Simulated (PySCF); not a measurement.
**UCAM-B3LYP/def2-TZVPPD run of LiO (lithium oxide)**

What is the vertical doublet–quartet gap of LiO (lithium oxide) at UCAM-B3LYP/def2-TZVPPD? Input form: a Python script.

The results are computed with PySCF 2.14.0.

5 further runs of the same task are left out: 2 that didn't finish, 3 set aside as unsound or not needed.

**1. The molecule**

LiO has 2 atoms, charge 0, and is taken as a doublet. SMILES: `[Li][O]`. The shape comes from GFN2-xTB, which is rough for such elements, and wasn't checked as a minimum.

Bond lengths: Li1–O2 1.566 Å.

**2. A single-point energy at UCAM-B3LYP/def2-TZVPPD**

File run.py:

```python
from pyscf import gto, dft

system = gto.M(
    atom='''
Li     0.000000     0.000000     0.000000
O      0.000000     0.000000     1.565800
''',
    spin=1,
    verbose=3,
    basis='def2-tzvppd',
    max_memory=1860,
    charge=0,
)

mf = dft.UKS(system, xc='cam-b3lyp')
mf.grids.level = 5
mf.conv_tol = 1e-10
mf.kernel()
if not mf.converged:
    mf = mf.newton().run(mf.mo_coeff, mf.mo_occ)

e_tot = mf.e_tot
print('E(%s) = %.9f' % ('CAM-B3LYP', e_tot))
```

The run is started by

```sh
OMP_NUM_THREADS=1 python run.py
```

The program printed:

```text
WARN: HOMO -0.450924742722592 >= LUMO -0.450924742722594

converged SCF energy = -82.6797857738326  <S^2> = 0.75339726  2S+1 = 2.0033944
E(CAM-B3LYP) = -82.679785774
```

It took 6.9 s on 1 thread of Arm Neoverse V1, shared host; peak memory 0.3 GiB.

**3. The quartet, same level**

File job.py:

```python
from pyscf import gto, dft

system = gto.M(
    atom='''
Li     0.000000     0.000000     0.000000
O      0.000000     0.000000     2.958933
''',
    unit='bohr',
    max_memory=1860,
    charge=0,
    verbose=3,
    spin=3,
    basis='def2-tzvppd',
)

mf = dft.UKS(system)
mf.xc = 'cam-b3lyp'
mf.conv_tol = 1e-10
mf.grids.level = 5
mf.kernel()
if not mf.converged:
    mf = mf.newton().run(mf.mo_coeff, mf.mo_occ)

energy = mf.e_tot
print('Final energy', energy)
```

The run is started by

```sh
OMP_NUM_THREADS=1 python job.py
```

The program printed:

```text
WARN: HOMO -0.0807474247154687 >= LUMO -0.450924754506336

WARN: HOMO -0.154044791851412 >= LUMO -0.276625086568244

WARN: HOMO -0.152493762921658 >= LUMO -0.228948368133467

WARN: HOMO -0.151734802358426 >= LUMO -0.229365189700341

WARN: HOMO -0.151412625239395 >= LUMO -0.22894923980362

WARN: HOMO -0.151354635854894 >= LUMO -0.228923858627779

WARN: HOMO -0.151331816363211 >= LUMO -0.228940843446979

WARN: HOMO -0.151326300915557 >= LUMO -0.228960523046936

WARN: HOMO -0.151325264171156 >= LUMO -0.228966631880542

WARN: HOMO -0.151325419311064 >= LUMO -0.228968117047275

WARN: HOMO -0.151325444571611 >= LUMO -0.22896819341642

converged SCF energy = -82.5147953101825  <S^2> = 3.7531977  2S+1 = 4.0015985
Final energy -82.5147953101825
```

It took 6.9 s on 1 thread of Arm Neoverse V1, shared host; peak memory 0.3 GiB.

**4. Outcome**

Level: UCAM-B3LYP/def2-TZVPPD.

```
                                        quantity         value
                           doublet: total energy  -82.67979 Eh
                          doublet: dipole moment        6.12 D
     doublet: HOMO energy (highest over α and β)      -7.68 eV
      doublet: LUMO energy (lowest over α and β)      -0.92 eV
                                   doublet: ⟨S²⟩         0.753
                           quartet: total energy  -82.51480 Eh
                          quartet: dipole moment        2.99 D
     quartet: HOMO energy (highest over α and β)      -4.12 eV
                                   quartet: ⟨S²⟩         3.753
vertical energy of the quartet above the doublet      4.490 eV
```

At this shape the quartet lies 4.49 eV (104 kcal/mol) above the doublet.
